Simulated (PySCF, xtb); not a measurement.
acetic acid (C2H4O2), SMILES CC(=O)O.

GFN2-xTB run with xtb at its own geometry gives an orbital gap of 5.21 eV and a dipole moment of 2.03 D.

The structure is a stationary point at PBE0-D3(BJ)/def2-SVP. The values are those of a single conformer.

Question: What does PySCF with ωB97X/def2-TZVPD give? (An estimate is asked for; the answer gives what the named calculation found.)

Answer: gap 12.33 eV (levels -10.67 and 1.67 eV), dipole 1.82 D.
